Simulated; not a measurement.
The same path of Al₂H₆O (9 atoms, charge 0, multiplicity 1) was run twice with different band settings. Lost on the way: Al1–H2, Al1–Al6, O5–H9. Made: H2–H9.

Method: RKS revPBE-D4/def2-SVP.

Relaxed end points:

```xyz
9
Properties=species:S:1:pos:R:3
Al 0.130 -0.251 0.206
H -0.903 0.744 0.911
H 1.551 0.167 -0.383
H -0.716 -1.207 -1.012
O 0.172 -1.923 1.087
Al -0.849 -2.792 -0.247
H 0.012 -3.830 -1.098
H -2.355 -3.020 0.235
H 0.187 -2.097 2.042
```

```xyz
9
Properties=species:S:1:pos:R:3
Al -0.078 -0.262 -0.305
H 0.394 0.044 2.123
H 1.430 0.150 -0.631
H -1.254 0.804 -0.129
O -0.480 -1.941 -0.285
Al -0.897 -3.607 -0.347
H -0.824 -4.447 1.011
H -1.337 -4.239 -1.747
H 0.274 -0.711 2.051
```

Common settings: movable images 9; climbing image yes; optimiser quadratic models (default); start path through a guess of the saddle point; force threshold 0.05 eV/Å; end points relaxed.

| run | spring | iteration limit |
| --- | --- | --- |
| 1 | 5.0 eV/Å² | 59 |
| 2 | 2.0 to 10.0 eV/Å², energy-weighted | 60 |

(1) What does each run give, and how far can it be trusted?

## Answers

(1) Run 1: converged after 24 iterations, highest image 1.459 eV above the first end. Beside the main top the profile has a ripple of under 15 meV (maxima at images 4, 7), which may be a very shallow well or noise. A vibrational analysis at the climbing image gives 2 clearly imaginary modes (1018i, 166i cm⁻¹): a point of higher order, so a lower path passes nearby.
Run 2: converged after 37 iterations, highest image 1.335 eV above the first end. The profile has 2 maxima (images 6, 9) with wells between them (image 8): this band takes more than one step, which may be the mechanism or a detour left from its start path. The order of the stationary point at the top wasn't checked.
The orbitals stay closed-shell, which can raise the energy where a bond breaks towards radicals; this wasn't checked here.

Wall-clock times: revPBE-D4/def2-SVP relaxation (2 runs, 9 atoms), 37 to 47 s each; revPBE-D4/def2-SVP vibrational analysis, 76 s; revPBE-D4/def2-SVP path search (2 runs, 9 atoms), 8.5 to 13 min each. They ran on one thread of AMD EPYC 7R43 (Zen 3). Launch command: `dft run input.yaml --threads 1 --pin off --max-ram 2048MiB --backend cpu --events-out ev --progress --plain --runs-dir out`. Each time covers all that its run computed. The hosts were shared, so the times are rough. The program was a development build.
